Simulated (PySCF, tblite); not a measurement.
Isomers of [C4H11P2]- (charge -1), one GFN2-xTB conformer each. Single-point energies are computed at PBE0/pcSseg-1 (PySCF, gas phase, no added dispersion term), electronic only.

Question: Rank them by PBE0/pcSseg-1 energy, lowest first (kJ/mol).
A. `[CH3:1][CH2:2][CH2:3][P-:4][CH2:5][PH2:6]` (charge -1) with C1–C2–C3–P4 180°, C2–C3–P4–C5 180°, C3–P4–C5–P6 180°, P4–C5–P6–H 45° and -45°
B. `[CH3:1][C:2]([CH3:3])([CH3:4])[P-:5][PH2:6]` (charge -1) with C2–P5–P6–H 148° and -121°
C. `[CH3:1][P:2]([CH3:3])[CH2:4][CH2:5][PH-:6]` (charge -1) with C1–P2–C4–C5 -107°, P2–C4–C5–P6 34°, C4–C5–P6–H 72°

Answer: B (0.0), C (76.6), A (77.5).

Neighbours under 21 kJ/mol apart (CP(C)CC[PH-] and CCC[P-]CP) can change places with a better method, another conformer or zero-point energy. GFN2-xTB itself gives, in the same order: 0.0, 102.3, 113.1. Both levels put the same isomer lowest; measured from each level's own lowest isomer, the values differ by up to 35.6 kJ/mol (CCC[P-]CP: 113.1 against 77.5).

Q: What happens when harmonic zero-point energies from GFN2-xTB frequencies are added?

A: 
```json
{"SMILES": "CC(C)(C)[P-]P", "ZPE (kJ/mol)": "359.8", "electronic (kJ/mol)": "0.0", "with ZPE (kJ/mol)": "0.0"}
{"SMILES": "CP(C)CC[PH-]", "ZPE (kJ/mol)": "357.1", "electronic (kJ/mol)": "76.6", "with ZPE (kJ/mol)": "74.0"}
{"SMILES": "CCC[P-]CP", "ZPE (kJ/mol)": "358.0", "electronic (kJ/mol)": "77.5", "with ZPE (kJ/mol)": "75.7"}
```

The zero-point energies span 2.7 kJ/mol. The order is unchanged.

Wall times with 17 atoms in the input, where recorded: PBE0/pcSseg-1 NMR shielding in PySCF (3 runs), 24 to 64 s each. They ran on one thread of Arm Neoverse N1 or Arm Neoverse V1 (where recorded). Each time covers all that its run computed. Some hosts were shared with other jobs.
